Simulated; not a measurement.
Molecule: C₆H₈, charge 0, multiplicity 1. 
Structure (B3LYP-D3(BJ)/def2-TZVP minimum search):
```xyz
14

C      1.5931    -0.6391    -0.1154
C      1.4364     0.9221     0.2153
C     -0.0643     0.6399     0.1356
C      0.0643    -0.6399    -0.1356
C     -1.4364    -0.9221    -0.2153
C     -1.5931     0.6391     0.1154
H      2.0950    -0.8500    -1.0619
H      2.0723    -1.2202     0.6750
H      1.8503     1.5867    -0.5457
H      1.8276     1.2165     1.1911
H     -1.8276    -1.2165    -1.1911
H     -1.8503    -1.5867     0.5457
H     -2.0723     1.2202    -0.6750
H     -2.0950     0.8500     1.0619
```
Charge 0, spin multiplicity 1.


Quantity: enthalpy of formation at 298 K (from the atomisation energy, B3LYP-D3(BJ)/def2-TZVP harmonic zero-point and thermal terms from the program, and the atoms' enthalpies of formation in the G2/97 table; no spin-orbit terms, and no core term in the frozen-core levels), in eV. Cores are frozen in the correlated levels unless marked. UHF or UKS for open shells. Spin-orbit coupling is left out. No relativistic terms. The coupled-cluster limit lacks core correlation, which all-electron functionals hold. CBS(X,Y): correlation extrapolated as X^-3; Hartree-Fock from the larger set. [CCSD(T)-MP2]/basis is that difference in the basis named.

```
level                                                     program  enthalpy of formation at 298 K (eV)  minus last row
-------------------------------------------------  --------------  -----------------------------------  --------------
HF/aug-cc-pVDZ                                            unnamed                                21.03           16.90
r2SCANh-D4/def2-TZVPD                             unnamed + dftd4                                 4.12           -0.01
HSE06-D3(BJ)/def2-TZVPD                           unnamed + dftd3                                 3.05           -1.08
wB97M-V/def2-TZVPD                                        unnamed                                 3.84           -0.29
RI-MP2/aug-cc-pVTZ                                        unnamed                                 4.10           -0.03
SCS-MP2/STO-3G                                            unnamed                                 2.23           -1.90
SCS-MP2/6-31G                                             unnamed                                12.14            8.01
SCS-MP2/aug-cc-pVTZ                                       unnamed                                 4.62            0.49
RI-MP2/CBS(cc-pVTZ,cc-pVQZ)+[CCSD(T)-MP2]/cc-pVTZ         unnamed                                 4.08           -0.05
CCSD(T)/CBS(cc-pVTZ,cc-pVQZ)                              unnamed                                 4.13            0.00
```
